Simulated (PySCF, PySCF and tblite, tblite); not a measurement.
# C₄H₄O₂: conformers and averaged spectra

Which conformers does C₄H₄O₂ (`C#CC(=O)OC`) populate, and what do their averaged NMR parameters look like?

Computed with tblite 0.8.0 (tight binding) and PySCF 2.14.0 (DFT, with response routines of our own); each step states its level. Atoms count from 0 throughout.

## 1. The molecule as given

10 atoms, charge 0, multiplicity 1; geometry from: MMFF94s geometry.

Bonds of the start (Å): C0–C1 1.21, C0–H6 1.06, C1–C2 1.43, C2–O3 1.21, C2–O4 1.36, C5–H7 1.08, C5–H8 1.09, C5–H9 1.10, O4–C5 1.43.

## 2. GFN2-xTB relaxation, conformer 1

Job settings and geometry (Å):

```
{"job": {"xc": "GFN2-xTB", "basis": "xTB", "kind": "relax"}, "charge": 0, "multiplicity": 1}
C      2.916800     0.155400     0.486700
C      1.735900    -0.121900     0.455800
C      0.349600    -0.474000     0.443000
O     -0.036300    -1.610200     0.616800
O     -0.447900     0.606400     0.200100
C     -1.845200     0.303300     0.157200
H      3.944400     0.410400     0.504100
H     -2.053000    -0.404400    -0.636900
H     -2.379900     1.226800    -0.042700
H     -2.175600    -0.087200     1.132000
```

Run with:

```sh
$ OMP_NUM_THREADS=1 python ens_run.py task.json out
```

One launch serves the whole session.

Log:

```text
step      E/eV     max force
  0    -507.61319    1.774
  1    -507.58945    3.883
  2    -507.64859    0.534
  3    -507.65189    0.648
  4    -507.65690    0.224
  5    -507.66109    0.205
  6    -507.66361    0.213
  7    -507.66480    0.107
  8    -507.66521    0.060
  9    -507.66543    0.064
 10    -507.66554    0.034
 11    -507.66554    0.035
 12    -507.66556    0.038
 13    -507.66558    0.019
 14    -507.66559    0.048
 15    -507.66561    0.028
 16    -507.66564    0.026
 17    -507.66567    0.032
 18    -507.66569    0.017
 19    -507.66570    0.009
 20    -507.66571    0.018
 21    -507.66572    0.017
 22    -507.66573    0.010
 23    -507.66573    0.007
 24    -507.66574    0.015
 25    -507.66575    0.015
 26    -507.66575    0.008
 27    -507.66576    0.006
 28    -507.66576    0.010
 29    -507.66577    0.011
 30    -507.66577    0.009
 31    -507.66578    0.010
 32    -507.66578    0.011
 33    -507.66579    0.014
 34    -507.66580    0.010
 35    -507.66580    0.006
 36    -507.66580    0.005
 37    -507.66580    0.005
 38    -507.66580    0.003
```

Gain 0.053 eV; displacement 0.03 Å root mean square.

## 3. Shieldings, conformer 1: B97-2/pcSseg-1 in chloroform

Job settings and geometry (Å):

```
{"job": {"xc": "B97-2", "basis": "pcSseg-1", "solvent": "chloroform", "kind": "nmr", "pop": true}, "charge": 0, "multiplicity": 1}
C      2.903961     0.166489     0.483384
C      1.732939    -0.091327     0.455894
C      0.342736    -0.482893     0.439318
O     -0.047609    -1.606914     0.615654
O     -0.445581     0.571974     0.201976
C     -1.838612     0.304060     0.162408
H      3.925995     0.409464     0.504332
H     -2.064709    -0.419503    -0.623939
H     -2.324597     1.254446    -0.042016
H     -2.175641    -0.101139     1.119092
```

Log:

```text
coarse grid: 9000 points
cycle   1  E = -304.8667333236  dE =  1.020e+00  |g| = 8.971e-01  |ddm| = 3.018e+00
cycle   2  E = -304.5496711601  dE =  3.171e-01  |g| = 1.579e+00  |ddm| = 1.967e+00
cycle   3  E = -305.0006318299  dE = -4.510e-01  |g| = 2.713e-01  |ddm| = 1.442e+00
cycle   4  E = -305.0139530455  dE = -1.332e-02  |g| = 8.913e-02  |ddm| = 2.221e-01
cycle   5  E = -305.0152521595  dE = -1.299e-03  |g| = 2.160e-02  |ddm| = 6.079e-02
cycle   6  E = -305.0153562894  dE = -1.041e-04  |g| = 5.174e-03  |ddm| = 2.022e-02
cycle   7  E = -305.0153609429  dE = -4.653e-06  |g| = 2.808e-03  |ddm| = 5.313e-03
final grid: 88736 points
cycle   8  E = -305.0717013888  dE = -3.245e-05  |g| = 8.682e-03  |ddm| = 4.811e-02
cycle   9  E = -305.0716610705  dE =  4.032e-05  |g| = 1.562e-02  |ddm| = 1.625e-02
cycle  10  E = -305.0717165392  dE = -5.547e-05  |g| = 1.982e-03  |ddm| = 1.112e-02
cycle  11  E = -305.0717173821  dE = -8.429e-07  |g| = 4.050e-04  |ddm| = 1.312e-03
cycle  12  E = -305.0717174103  dE = -2.818e-08  |g| = 1.384e-04  |ddm| = 3.478e-04
cycle  13  E = -305.0717174136  dE = -3.380e-09  |g| = 6.417e-05  |ddm| = 1.383e-04
cycle  14  E = -305.0717174144  dE = -7.201e-10  |g| = 1.358e-05  |ddm| = 4.438e-05
converged SCF energy = -305.0717174144

GIAO shielding tensors (ppm)
atom      isotropic    diamagn.    paramagn.     s11        s22        s33       span
  0 C      104.282     255.065    -150.784     30.297     45.582    236.966    206.668
  1 C      110.025     249.596    -139.572     11.859     26.155    292.059    280.201
  2 C       28.005     252.015    -224.010    -67.913     74.252     77.677    145.591
  3 O      -94.656     404.950    -499.606   -358.978   -230.045    305.056    664.034
  4 O      128.691     402.885    -274.194    -66.546    225.637    226.984    293.530
  5 C      131.752     243.816    -112.064    100.498    117.773    176.986     76.488
  6 H       29.120      32.310      -3.190     24.419     24.747     38.194     13.775
  7 H       27.741      29.155      -1.414     24.165     25.648     33.410      9.245
  8 H       27.778      28.054      -0.276     24.133     26.211     32.991      8.858
  9 H       27.750      28.328      -0.578     24.165     25.650     33.435      9.270
```

Wall time 9.4 s (1 thread of Arm Neoverse V2, shared host); peak memory 0.59 GiB.

Key values: HOMO -8.18 eV, LUMO -1.46 eV; dipole 2.20 D.

The fields below are evaluated on a grid from the run's orbitals.

Frontier orbitals at B97-2/pcSseg-1, with the share of their density that lies nearest to each atom:

| orbital | energy (eV) | lies on |
| --- | --- | --- |
| HOMO | -8.18 | O3 45 %; C0, C1 about 22 % each |
| LUMO | -1.46 | C0, C2 about 26 % each; O3 19 %; C1 13 % |

ELF in a plane through or near 8 of the atoms.

Ten even steps from '0' (0.00) to '9' (1.00):
```
0000000000000000000000000000
0000000000000000000000000000
0000000000000000000000000000
0000000000000000000000000000
0000000000000000015500000000
0000000122100131049980000000
0000243355400475079994000000
0002998667610698289994000000
0006999768740554758961000000
0006999427274556891410000000
0000587576394462356400000000
0000024687573451045200000000
0000013566315876101000000000
0000001331027648500000000000
0000000000058888500000000000
0000000000047875300000000000
0000000000013431000000000000
0000000000000000000000000000
0000000000000000000000000000
0000000000000000000000000000
```
The map spans 13.0 Å across and 8.5 Å up, centred on the molecule. Atoms in the plane (x, y in Å): C0 (-2.9, 0.2), C1 (-1.7, -0.1), C2 (-0.4, -0.5), O3 (0.0, -1.6), O4 (0.5, 0.6), C5 (1.9, 0.3), H6 (-3.9, 0.5), H8 (2.4, 1.2).

log10 of the density (e/Å³) in the same plane.

Ten even steps from ' ' (-4.0) to '@' (1.5):
```
                                                        
                                                        
                                                        
                ....            ..........              
          ....::::::::....::::::::------::..            
        ..::----------------========++++==::..          
      ::--================++**++++++****==--..          
    ..--==++********++++++**####****####++--::          
    ..--++##########****++##@@@@########++--::          
    ..--++####%%%%######**##%%%%##@@##**==--::          
    ..::==++**######@@####@@##****####**==--..          
      ::--==++******######@@##**++****++==::..          
      ..::--====++++++**##%%%%**++++====--::            
        ..::----======++##@@%%##++==----::..            
          ..::::------++**%%%%**++--::::..              
              ....::--==++****++==::..                  
                    ..--==++====--..                    
                      ::------::..                      
                          ....                          
                                                        
```
The map spans 13.0 Å across and 8.5 Å up, centred on the molecule. Atoms in the plane (x, y in Å): C0 (-2.9, 0.2), C1 (-1.7, -0.1), C2 (-0.4, -0.5), O3 (0.0, -1.6), O4 (0.5, 0.6), C5 (1.9, 0.3), H6 (-3.9, 0.5), H8 (2.4, 1.2).

On the surface of density 0.002 e/bohr³ the electrostatic potential runs from -1.80 V near O3 to 1.96 V near H6.

## 4. Single-point energy, conformer 1: PBE0/def2-TZVP in chloroform

The job, as its differences from that of step 3:

```diff
@@ -1,2 +1,2 @@
-{"job": {"xc": "B97-2", "basis": "pcSseg-1", "solvent": "chloroform", "kind": "nmr", "pop": true}, "charge": 0, "multiplicity": 1}
+{"job": {"xc": "PBE0", "basis": "def2-TZVP", "solvent": "chloroform", "kind": "sp"}, "charge": 0, "multiplicity": 1}
 C      2.903961     0.166489     0.483384
```

Log:

```text
coarse grid: 9000 points
cycle   1  E = -304.8476375636  dE =  1.032e+00  |g| = 8.848e-01  |ddm| = 3.055e+00
cycle   2  E = -304.5598455947  dE =  2.878e-01  |g| = 1.544e+00  |ddm| = 2.721e+00
cycle   3  E = -304.9778667189  dE = -4.180e-01  |g| = 2.482e-01  |ddm| = 1.916e+00
cycle   4  E = -304.9885996269  dE = -1.073e-02  |g| = 8.953e-02  |ddm| = 2.817e-01
cycle   5  E = -304.9898737133  dE = -1.274e-03  |g| = 2.228e-02  |ddm| = 7.763e-02
cycle   6  E = -304.9899816689  dE = -1.080e-04  |g| = 4.724e-03  |ddm| = 2.103e-02
cycle   7  E = -304.9899856695  dE = -4.001e-06  |g| = 2.228e-03  |ddm| = 6.800e-03
final grid: 88736 points
cycle   8  E = -304.9830480771  dE = -3.154e-05  |g| = 1.252e-02  |ddm| = 1.215e-01
cycle   9  E = -304.9829995739  dE =  4.850e-05  |g| = 2.006e-02  |ddm| = 3.165e-02
cycle  10  E = -304.9830759918  dE = -7.642e-05  |g| = 2.388e-03  |ddm| = 2.194e-02
cycle  11  E = -304.9830771425  dE = -1.151e-06  |g| = 4.879e-04  |ddm| = 2.277e-03
cycle  12  E = -304.9830771803  dE = -3.782e-08  |g| = 1.677e-04  |ddm| = 4.779e-04
cycle  13  E = -304.9830771863  dE = -6.065e-09  |g| = 2.650e-05  |ddm| = 1.741e-04
cycle  14  E = -304.9830771865  dE = -1.226e-10  |g| = 1.309e-05  |ddm| = 4.456e-05
converged SCF energy = -304.9830771865
```

It took 6.6 s on 1 thread of Arm Neoverse V2, shared host; peak memory 0.74 GiB.

This run: HOMO -8.46 eV, LUMO -1.42 eV; dipole 2.28 D.

## 5. Couplings, conformer 1: B3LYP/6-31G*+pcJ-1

The job, as its differences from that of step 4:

```diff
@@ -1,2 +1,2 @@
-{"job": {"xc": "PBE0", "basis": "def2-TZVP", "solvent": "chloroform", "kind": "sp"}, "charge": 0, "multiplicity": 1}
+{"job": {"xc": "B3LYP", "basis": {"default": "6-31G*", "H": "pcJ-1"}, "nuclei": ["H", "F", "P", "Si", "B"], "kind": "j"}, "charge": 0, "multiplicity": 1}
 C      2.903961     0.166489     0.483384
```

Log:

```text
coarse grid: 9000 points
cycle   1  E = -305.0767798652  dE =  1.049e+00  |g| = 9.431e-01  |ddm| = 3.556e+00
cycle   2  E = -304.6039838250  dE =  4.728e-01  |g| = 1.813e+00  |ddm| = 2.094e+00
cycle   3  E = -305.2218235923  dE = -6.178e-01  |g| = 3.718e-01  |ddm| = 1.554e+00
cycle   4  E = -305.2485858602  dE = -2.676e-02  |g| = 1.103e-01  |ddm| = 3.622e-01
cycle   5  E = -305.2506472232  dE = -2.061e-03  |g| = 2.929e-02  |ddm| = 8.971e-02
cycle   6  E = -305.2508562662  dE = -2.090e-04  |g| = 5.888e-03  |ddm| = 3.046e-02
cycle   7  E = -305.2508627448  dE = -6.479e-06  |g| = 2.598e-03  |ddm| = 7.061e-03
final grid: 88736 points
cycle   8  E = -305.2015848587  dE = -1.120e-05  |g| = 7.972e-03  |ddm| = 2.752e-02
cycle   9  E = -305.2015337096  dE =  5.115e-05  |g| = 1.642e-02  |ddm| = 1.850e-02
cycle  10  E = -305.2015992045  dE = -6.549e-05  |g| = 2.367e-03  |ddm| = 1.360e-02
cycle  11  E = -305.2016005591  dE = -1.355e-06  |g| = 3.722e-04  |ddm| = 1.831e-03
cycle  12  E = -305.2016005802  dE = -2.116e-08  |g| = 1.669e-04  |ddm| = 3.444e-04
cycle  13  E = -305.2016005846  dE = -4.379e-09  |g| = 7.513e-05  |ddm| = 1.693e-04
cycle  14  E = -305.2016005857  dE = -1.103e-09  |g| = 2.060e-05  |ddm| = 6.912e-05
cycle  15  E = -305.2016005858  dE = -8.470e-11  |g| = 3.089e-06  |ddm| = 1.630e-05
converged SCF energy = -305.2016005858

Indirect spin-spin couplings (Hz)
  i      j    bonds     total        FC       PSO       DSO        SD
  6 H    7 H    6     -0.579    -0.213     0.620    -0.986         -
  6 H    8 H    6     -0.341    -0.024     0.579    -0.897         -
  6 H    9 H    6     -0.580    -0.215     0.619    -0.985         -
  7 H    8 H    2    -11.202   -10.551     2.081    -2.731         -
  7 H    9 H    2    -13.330   -12.858     1.897    -2.369         -
  8 H    9 H    2    -11.201   -10.551     2.082    -2.732         -
```

It took 4.9 s on 1 thread of Arm Neoverse V2, shared host; peak memory 0.54 GiB.

Key values: HOMO -7.66 eV, LUMO -1.16 eV; dipole 1.81 D.

## 6. Excited states, conformer 1: CAM-B3LYP/def2-SVPD in chloroform

The job, as its differences from that of step 5:

```diff
@@ -1,2 +1,2 @@
-{"job": {"xc": "B3LYP", "basis": {"default": "6-31G*", "H": "pcJ-1"}, "nuclei": ["H", "F", "P", "Si", "B"], "kind": "j"}, "charge": 0, "multiplicity": 1}
+{"job": {"xc": "CAM-B3LYP", "basis": "def2-SVPD", "nstates": 6, "ntriplets": 0, "solvent": "chloroform", "kind": "uv"}, "charge": 0, "multiplicity": 1}
 C      2.903961     0.166489     0.483384
```

Log:

```text
coarse grid: 9000 points
cycle   1  E = -304.6409299992  dE =  1.085e+00  |g| = 8.904e-01  |ddm| = 1.073e+01
cycle   2  E = -304.4910909699  dE =  1.498e-01  |g| = 1.308e+00  |ddm| = 2.780e+00
cycle   3  E = -304.7929625818  dE = -3.019e-01  |g| = 1.509e-01  |ddm| = 1.496e+00
cycle   4  E = -304.7965935265  dE = -3.631e-03  |g| = 6.803e-02  |ddm| = 2.426e-01
cycle   5  E = -304.7974155183  dE = -8.220e-04  |g| = 1.304e-02  |ddm| = 1.573e-01
cycle   6  E = -304.7974538618  dE = -3.834e-05  |g| = 3.234e-03  |ddm| = 4.345e-02
cycle   7  E = -304.7974569250  dE = -3.063e-06  |g| = 8.288e-04  |ddm| = 1.078e-02
final grid: 88736 points
cycle   8  E = -304.8671323877  dE = -2.480e-05  |g| = 3.133e-03  |ddm| = 9.806e-02
cycle   9  E = -304.8671320798  dE =  3.079e-07  |g| = 3.575e-03  |ddm| = 1.019e-02
cycle  10  E = -304.8671344546  dE = -2.375e-06  |g| = 4.640e-04  |ddm| = 3.946e-03
cycle  11  E = -304.8671344940  dE = -3.936e-08  |g| = 1.849e-04  |ddm| = 9.696e-04
cycle  12  E = -304.8671345009  dE = -6.958e-09  |g| = 8.093e-05  |ddm| = 3.447e-04
cycle  13  E = -304.8671345025  dE = -1.515e-09  |g| = 1.610e-05  |ddm| = 1.243e-04
cycle  14  E = -304.8671345026  dE = -1.171e-10  |g| = 6.973e-06  |ddm| = 3.798e-05
converged SCF energy = -304.8671345026

Static polarisability (au): isotropic 64.421, principal 44.417 58.939 89.907

Singlet excitations
state   eV       nm        f      main configurations
  1   5.1220    242.1   0.00000   H->L 0.97
  2   5.9586    208.1   0.00019   H-3->L 0.93
  3   6.1569    201.4   0.11448   H-1->L 0.76, H->L+2 0.14
  4   7.0734    175.3   0.00029   H-1->L+2 0.78, H-1->L+3 0.12
  5   7.1789    172.7   0.13800   H-2->L 0.92
  6   8.0015    155.0   0.00059   H-4->L 0.90
```

Wall time 14 s (1 thread of Arm Neoverse V2, shared host); peak memory 0.75 GiB.

Key values: HOMO -9.97 eV, LUMO -0.35 eV; dipole 2.33 D; S1 5.12 eV.

## 7. The ensemble: properties at B97-2/pcSseg-1 in chloroform

Job settings and geometry (Å):

```
{"job": {"study": "conf", "smiles": "C#CC(=O)OC", "search": {"seed": 1465, "n_embed": 60, "ff_keep": 14, "window": 3.0, "nmax": 8, "temps": [200, 250, 298.15, 350, 400], "t_ref": 298.15, "order": 0.0005}, "level": {"nmr": {"xc": "B97-2", "basis": "pcSseg-1", "solvent": "chloroform"}, "sp": {"xc": "PBE0", "basis": "def2-TZVP", "solvent": "chloroform"}, "j": {"xc": "B3LYP", "basis": {"default": "6-31G*", "H": "pcJ-1"}, "nuclei": ["H", "F", "P", "Si", "B"]}, "uv": {"xc": "CAM-B3LYP", "basis": "def2-SVPD", "nstates": 6, "ntriplets": 0, "solvent": "chloroform"}}, "kind": "conf"}, "charge": 0, "multiplicity": 1}
C      2.903961     0.166489     0.483384
C      1.732939    -0.091327     0.455894
C      0.342736    -0.482893     0.439318
O     -0.047609    -1.606914     0.615654
O     -0.445581     0.571974     0.201976
C     -1.838612     0.304060     0.162408
H      3.925995     0.409464     0.504332
H     -2.064709    -0.419503    -0.623939
H     -2.324597     1.254446    -0.042016
H     -2.175641    -0.101139     1.119092
```

Log:

```text
conformer  sym    E(xTB)   E(DFT)   G(298.15 K)  weight  dipole/D
    1     Cs      0.000    0.000    0.000   1.0000    2.280

mean shielding (ppm) by class
class atoms           200 K      250 K   298.15 K      350 K      400 K
  0 C  0            104.282    104.282    104.282    104.282    104.282
  1 C  1            110.025    110.025    110.025    110.025    110.025
  2 C  2             28.005     28.005     28.005     28.005     28.005
  3 O  3            -94.656    -94.656    -94.656    -94.656    -94.656
  4 O  4            128.691    128.691    128.691    128.691    128.691
  5 C  5            131.752    131.752    131.752    131.752    131.752
  6 H  6              29.12      29.12      29.12      29.12      29.12
  7 H  7,8,9         27.756     27.756     27.756     27.756     27.756
```

The search (ETKDG and KDG, MMFF94s, GFN2-xTB) embedded 60 structures, kept 1 distinct ones after the force field and 1 after xTB; 1 was carried on (window 3.0 kcal/mol at the search's own energies). Energies: PBE0/def2-TZVP in chloroform with D3(BJ).

Conformer by conformer (298 K):

| no. | group | mirror pair | ΔE xTB | ΔE DFT | ΔG | weight (%) | μ (D) | O3–C2–O4–C5 (°) | A, B, C (GHz) |
| --- | --- | --- | --- | --- | --- | --- | --- | --- | --- |
| 1 | Cs | no | 0.00 | 0.00 | 0.00 | 100.0 | 2.28 | 0 | 9.61, 2.45, 1.98 |

Energies in kcal/mol. ΔG holds xTB vibrations and rotation, symmetry numbers and mirror pairs.

Shifts against references run at the same level ($^{13}$C TMS 186.8, $^{1}$H TMS 31.80 ppm of shielding), by class of atoms, at 298 K:

| atoms | environment | average | measured |
| --- | --- | --- | --- |
| C2 | ester carbonyl carbon | 158.8 | – |
| C0 | terminal alkyne carbon | 82.6 | 75.6 |
| C1 | alkyne carbon | 76.8 | 74.8 |
| C5 | methyl carbon bonded to O | 55.1 | – |
| H7, H8, H9 | hydrogen on a methyl carbon bonded to O | 4.05 | – |
| H6 | hydrogen on a terminal alkyne carbon | 2.68 | – |
| O3 | ester carbonyl oxygen | -94.7 (σ) | – |
| O4 | ester alkoxy oxygen | 128.7 (σ) | – |

Measured: solution, not stated per compound (mostly CDCl3 or CCl4); Pretsch, Buehlmann, Badertscher, Structure Determination of Organic Compounds, 4th ed. (2009).

Couplings (Hz, B3LYP/6-31G*+pcJ-1; one pair named for each class), from conformers that hold 100 % of the weight:

| pair | bonds | average |
| --- | --- | --- |
| H7–H8 | 2 | -11.9 |

Lowest and brightest singlet by conformer (CAM-B3LYP/def2-SVPD in chloroform): no. 1 5.12 and 7.18 eV.

## 8. Outcome

```
                                               quantity                                                 value
                                             conformers  1; the first in weight is no. 1 (Cs), 100 % at 298 K
                                root-mean-square dipole                                                2.28 D
averaged $^{13}$C shifts (B97-2/pcSseg-1 in chloroform)                           158.8, 82.6, 76.8, 55.1 ppm
 averaged $^{1}$H shifts (B97-2/pcSseg-1 in chloroform)                                        4.05, 2.68 ppm
```

The search found one conformer in the window, so the averages are its own values. Against 2 measured $^{13}$C shifts the average misses by 4.5 ppm. Vibration is missing from the shifts, so part of that gap is not the functional's.
